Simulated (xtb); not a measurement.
xtb input:

```bash
xtb mol.xyz --gfn 2 --sp --chrg -1 --uhf 0
```
mol.xyz:
```
2

Cl    -0.00000000    -0.00000000    -0.50551697
O      0.00000000     0.00000000     1.07422357
```

Question: What final total energy does it print?

Answer: -8.74859 Eh (GFN2-xTB).

This state (charge -1, singlet) is run at the relaxed geometry of the species with charge 0 and multiplicity 2.
